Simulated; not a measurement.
# A rate constant, worked out

An elementary step of CH₅BO, closed shell (CH₅BO ([BH2][O][CH3]) → CH₃BO ([BH]1[CH2][O]1) + H₂; B–H, C–H broken or loosened, B–C, H–H formed or tightened). The start structure is the reactant molecule, and the electronic barrier above it is 2.699 eV by CCSD(T) at an estimated basis limit (MP2 extrapolated from triple and quadruple zeta, plus CCSD(T) − MP2 in triple zeta). Program: an electronic-structure code. Basis: def2-TZVPP and def2-QZVPP. Cores are frozen in the correlated methods. Extrapolation: Hartree–Fock as exp(−7.88 √X), correlation as X^−2.97. Harmonic wavenumbers at PBE0-D4/def2-TZVP, in cm⁻¹:

Start: 146, 404, 443, 955, 1029, 1041, 1186, 1189, 1235, 1402, 1488, 1490, 1505, 2540, 2649, 3040, 3123, 3130.

Saddle: 793i, 596, 740, 818, 861, 964, 1029, 1119, 1147, 1192, 1238, 1329, 1504, 2241, 2325, 2698, 3085, 3175.

(1) Work out the transition-state-theory rate constant at 900 K from these numbers alone (harmonic vibrations; rotation, path degeneracy and anharmonicity left out), and the Wigner tunnelling factor. Use 1 cm⁻¹ = 1.2398 × 10⁻⁴ eV and k_B = 8.617 × 10⁻⁵ eV/K.

No T1 diagnostic of these runs exceeds 0.017.

Results:

(1) Zero-point energies, half the sums: start 27995/2 cm⁻¹ = 1.7355 eV; saddle, real modes only, 26061/2 cm⁻¹ = 1.6156 eV.
Barrier with zero-point energy: 2.699 + 1.6156 − 1.7355 = 2.5791 eV.
k_BT = 0.07756 eV, so the barrier is 33.25 k_BT.
Vibrational partition functions from the zero-point level, ln q = −Σ ln(1 − exp(−hν/k_BT)): start 4.588, saddle 2.883.
k = (k_BT/h) exp(ln q‡ − ln q) exp(−E0/k_BT), with log₁₀(k_BT/h in s⁻¹) = 13.27: log₁₀ k = 13.27 + (-1.705 − 33.25)/2.3026 = -1.91, so k ≈ 1 × 10^(-2) s⁻¹.
Wigner factor: 1 + (hν‡/k_BT)²/24 = 1 + (1.27)²/24 = 1.07. A change of 1 kcal/mol (0.043 eV) in the barrier would change k by a factor of 1.7 at this temperature.

Labels in which every atom is bracketed show which atoms are joined, not bond orders.

For scale, one of the runs: CCSD(T)/def2-TZVPP, 163 basis functions, launched by `dft run in.yaml --threads 2 --pin off --events-out ev --progress --plain --max-ram 4352MiB`. Hardware: 2 CPU threads of an Arm Neoverse V1, shared host. Wall time 23 s; peak host memory 1.3 GiB.
